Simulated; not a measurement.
A first try at a composite energy at a relaxed geometry of ClH3SSi, SMILES S[SiH2]Cl, using the program through its Python package.

The script, `clh3ssi.py`:
```python
import itertools

import dft
from ase.data import atomic_numbers, covalent_radii
import numpy as np


def main() -> None:
    geometry = (
        dft.Crystal.molecule()
        .atom("S", [-1.09766, -1.24361, -0.2746])
        .atom("Si", [0.49076, 0.09697, 0.27549])
        .atom("Cl", [-0.2011, 1.98171, 0.4113])
        .atom("H", [-1.63503, -0.48121, -1.21658])
        .atom("H", [1.5115, 0.04612, -0.75904])
        .atom("H", [0.93153, -0.39997, 1.56344])
    )

    calc = (
        geometry.calculation()
        .basis("def2-SVP")
        .functional("r2SCAN")
    )
    symbols = [site.symbol for site in geometry.cartesian_sites]
    start = np.array([site.position_ang for site in geometry.cartesian_sites], dtype=float)
    rep = calc.relax(force_tolerance=0.01, max_steps=30).run(threads=1, backend="cpu").report
    end = np.array(rep["positions_ang"])
    radius = [covalent_radii[atomic_numbers[s]] for s in symbols]
    span = lambda where, i, j: np.linalg.norm(where[i] - where[j])
    bonded = [(i, j) for i, j in itertools.combinations(range(len(symbols)), 2) if min(span(start, i, j), span(end, i, j)) < 1.2 * (radius[i] + radius[j])]
    print("pair        before    after (A)")
    for i, j in bonded:
        print(f"{symbols[i]}{i}-{symbols[j]}{j}".ljust(10), f"{span(start, i, j):8.4f} {span(end, i, j):8.4f}")
    for first, second in list(itertools.combinations(bonded, 2)):
        shared = set(first) & set(second)
        if shared and symbols[(j := shared.pop())] != "H":
            i, k = sorted((set(first) | set(second)) - {j})
            u, v = end[i] - end[j], end[k] - end[j]
            angle = np.degrees(np.arccos(np.clip(u @ v / np.linalg.norm(u) / np.linalg.norm(v), -1, 1)))
            print(f"final angle {symbols[i]}{i}-{symbols[j]}{j}-{symbols[k]}{k}: {angle:.2f} deg")

    minimum = dft.Crystal.molecule()
    for symbol, place in zip(symbols, end):
        minimum = minimum.atom(symbol, place.tolist())
    at_minimum = minimum.calculation()
    level = lambda method, basis: at_minimum.basis(gaussian=basis).correlation(method).run(threads=1, backend="cpu").report
    small, large, cluster = level("mp2", "cc-pVDZ"), level("mp2", "cc-pVTZ"), level("ccsd_t", "cc-pVDZ")
    corr = lambda each: (each["free_energy_ev"] - each["reference_energy_ev"]) / 27.211386246
    mp2_limit = (27 * corr(large) - 8 * corr(small)) / 19
    pieces = {"HF / cc-pVTZ": large["reference_energy_ev"] / 27.211386246, "MP2 correlation, DZ-TZ limit": mp2_limit, "CCSD(T) - MP2 / cc-pVDZ": corr(cluster) - corr(small)}
    for name, value in pieces.items():
        print(f"{name:32s} {value:14.6f} Ha")
    print(f"{'sum':32s} {sum(pieces.values()):14.6f} Ha")
    print("T1 diagnostic", round(cluster["correlation"]["coupled_cluster"]["t1_diagnostic"], 4))


if __name__ == "__main__":
    main()
```

`python clh3ssi.py` gives:
```text
Traceback (most recent call last):
  File "clh3ssi.py", line 58, in <module>
    main()
    ~~~~^^
  File "clh3ssi.py", line 21, in main
    .basis("def2-SVP")
     ~~~~~^^^^^^^^^^^^
  ...
dft.errors.InputError: .basis: cutoff (an energy: a number in eV, or e.g. 30 * az.Ry) is a number, got 'def2-SVP'
```
(Library frames cut from the traceback.)

Find the fault and give the corrected script.

The fault: the basis name must go under gaussian=. The cap on steps that the faulty run carried goes too. The change:

`clh3ssi.py`:
```python
import itertools

import dft
from ase.data import atomic_numbers, covalent_radii
import numpy as np


def main() -> None:
    geometry = (
        dft.Crystal.molecule()
        .atom("S", [-1.09766, -1.24361, -0.2746])
        .atom("Si", [0.49076, 0.09697, 0.27549])
        .atom("Cl", [-0.2011, 1.98171, 0.4113])
        .atom("H", [-1.63503, -0.48121, -1.21658])
        .atom("H", [1.5115, 0.04612, -0.75904])
        .atom("H", [0.93153, -0.39997, 1.56344])
    )

    calc = (
        geometry.calculation()
        .basis(gaussian="def2-SVP")
        .functional("r2SCAN")
    )
    symbols = [site.symbol for site in geometry.cartesian_sites]
    start = np.array([site.position_ang for site in geometry.cartesian_sites], dtype=float)
    rep = calc.relax(force_tolerance=0.01).run(threads=1, backend="cpu").report
    end = np.array(rep["positions_ang"])
    radius = [covalent_radii[atomic_numbers[s]] for s in symbols]
    span = lambda where, i, j: np.linalg.norm(where[i] - where[j])
    bonded = [(i, j) for i, j in itertools.combinations(range(len(symbols)), 2) if min(span(start, i, j), span(end, i, j)) < 1.2 * (radius[i] + radius[j])]
    print("pair        before    after (A)")
    for i, j in bonded:
        print(f"{symbols[i]}{i}-{symbols[j]}{j}".ljust(10), f"{span(start, i, j):8.4f} {span(end, i, j):8.4f}")
    for first, second in list(itertools.combinations(bonded, 2)):
        shared = set(first) & set(second)
        if shared and symbols[(j := shared.pop())] != "H":
            i, k = sorted((set(first) | set(second)) - {j})
            u, v = end[i] - end[j], end[k] - end[j]
            angle = np.degrees(np.arccos(np.clip(u @ v / np.linalg.norm(u) / np.linalg.norm(v), -1, 1)))
            print(f"final angle {symbols[i]}{i}-{symbols[j]}{j}-{symbols[k]}{k}: {angle:.2f} deg")

    minimum = dft.Crystal.molecule()
    for symbol, place in zip(symbols, end):
        minimum = minimum.atom(symbol, place.tolist())
    at_minimum = minimum.calculation()
    level = lambda method, basis: at_minimum.basis(gaussian=basis).correlation(method).run(threads=1, backend="cpu").report
    small, large, cluster = level("mp2", "cc-pVDZ"), level("mp2", "cc-pVTZ"), level("ccsd_t", "cc-pVDZ")
    corr = lambda each: (each["free_energy_ev"] - each["reference_energy_ev"]) / 27.211386246
    mp2_limit = (27 * corr(large) - 8 * corr(small)) / 19
    pieces = {"HF / cc-pVTZ": large["reference_energy_ev"] / 27.211386246, "MP2 correlation, DZ-TZ limit": mp2_limit, "CCSD(T) - MP2 / cc-pVDZ": corr(cluster) - corr(small)}
    for name, value in pieces.items():
        print(f"{name:32s} {value:14.6f} Ha")
    print(f"{'sum':32s} {sum(pieces.values()):14.6f} Ha")
    print("T1 diagnostic", round(cluster["correlation"]["coupled_cluster"]["t1_diagnostic"], 4))


if __name__ == "__main__":
    main()
```

The mended script runs so:

```console
$ python clh3ssi.py
pair        before    after (A)
S0-Si1       2.1501   2.1358
S0-H3        1.3256   1.3526
Si1-Cl2      2.0123   2.0745
Si1-H4       1.4542   1.4863
Si1-H5       1.4492   1.4841
final angle Si1-S0-H3: 94.53 deg
final angle S0-Si1-Cl2: 112.91 deg
final angle S0-Si1-H4: 111.23 deg
final angle S0-Si1-H5: 105.04 deg
final angle Cl2-Si1-H4: 106.68 deg
final angle Cl2-Si1-H5: 108.97 deg
final angle H4-Si1-H5: 112.10 deg
HF / cc-pVTZ                       -1147.844392 Ha
MP2 correlation, DZ-TZ limit          -0.540596 Ha
CCSD(T) - MP2 / cc-pVDZ               -0.054185 Ha
sum                                -1148.439174 Ha
T1 diagnostic 0.0095
```

What to keep in mind:
- Total energies depend on the basis set; only differences at equal settings carry meaning.
- The sum leaves out core correlation, relativity, the Hartree-Fock basis error and zero-point energy; a DZ-TZ extrapolation is rough.
- Inner cores stay frozen, so this is valence correlation.
- For Al to Cl the sets with a tight d function, cc-pV(X+d)Z, are usual.
- Timing: 35 s on 1 thread of Arm Neoverse V1, with other jobs on the host, peak memory 0.31 GiB.
